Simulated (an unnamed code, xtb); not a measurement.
# Ranking isomers of C4H5

14 gas-phase structures of C4H5, found in a search over its isomers (lower ones may exist). Each was relaxed with GFN2-xTB; where two conformers were screened, the lower at r2SCAN-D4/def2-SVP is listed:

A. `[CH]1[C@@H]2C[C@H]12`, a doublet
B. `[CH2]C#CC`, a doublet
C. `[CH2]C1C=C1`, a doublet
D. `[CH]=C1CC1`, a doublet
E. a doublet given by its coordinates
F. `[CH]=C=CC`, a doublet
G. `C1[C]2CC12`, a doublet
H. `[CH2]C=C=C`, a doublet
I. `[C]#CCC`, a doublet
J. `[H]/[C]=C/C=C`, a doublet
K. `C#CC[CH2]`, a doublet
L. `[CH]1C=CC1`, a doublet
M. `CC1=C[CH]1`, a doublet
N. `[C]1=CCC1`, a doublet

E (Å):

```xyz
9

C    -1.9116    1.0084   -0.4573
C    -0.4541    1.1757   -0.6502
C    -1.1127    0.5697    0.5501
C    -0.9323    0.0050    1.7539
H    -2.8705    1.1602   -0.8826
H     0.0711    0.5375   -1.3557
H    -0.0132    2.1664   -0.5795
H     0.0527   -0.1381    2.1622
H    -1.7708   -0.3209    2.3452
```

Close contacts (Å): C1–C2 1.48, C1–C3 1.36, C2–C3 1.50, C3–C4 1.34, C1–H5 1.06, C2–H6 1.09, C2–H7 1.09, C4–H8 1.08, C4–H9 1.08.

Task: Which do you expect lowest at r2SCAN-D4/def2-SVP, and how would the others follow?

Result: Calculated order at r2SCAN-D4/def2-SVP: B (0.0), H (1.2), L (1.6), F (4.2), E (13.7), J (14.6), K (22.1), N (23.7), A (24.9), D (27.1), M (28.6), C (31.9), G (36.3), I (51.6) kcal/mol. Less than 1 kcal/mol parts H and L; E and J, so the order within those pairs means little.

Energies above the lowest of each column, in kcal/mol; the last columns are at B3LYP/6-31G* geometries and were run for some of them only (a dash: not run or not comparable):

```csv
structure,GFN2-xTB,HF/STO-3G,r2SCAN-D4/def2-SVP,B3LYP/6-31G*,CCSD(T)/def2-SVP
B,0.0,8.3,0.0,0.0,0.0
H,5.1,17.4,1.2,1.5,2.2
L,0.1,0.0,1.6,5.0,2.3
F,3.3,11.6,4.2,4.6,2.9
E,12.9,27.7,13.7,17.7,–
J,23.8,23.5,14.6,15.2,–
K,21.9,30.1,22.1,–,–
N,20.6,20.5,23.7,–,–
A,23.4,47.8,24.9,–,–
D,18.1,38.4,27.1,–,–
M,33.4,47.5,28.6,–,–
C,33.2,54.1,31.9,–,–
G,35.1,55.0,36.3,–,–
I,37.8,39.2,51.6,–,–
```

CCSD(T)/def2-SVP puts B lowest of those it was run on; HF/STO-3G picks L. Flexible structures stand in one conformer each, not always the lowest. Frequencies (B3LYP/6-31G*) were run for B, F, H, L alone. Open shells are spin-unrestricted, some with notable spin contamination.

Over these structures GFN2-xTB departs from r2SCAN-D4/def2-SVP by 3.5 kcal/mol on average once a common shift is removed. The r2SCAN-D4/def2-SVP energy: about 6.2 s on a shared host (unnamed code, xtb 6.7.1 (Pople sets with spherical d functions)).

Hardware used for the timed runs behind this: one thread of Intel Xeon at 2.5 GHz (Skylake/Cascade Lake). The machines were shared, and the unnamed code was a development build.
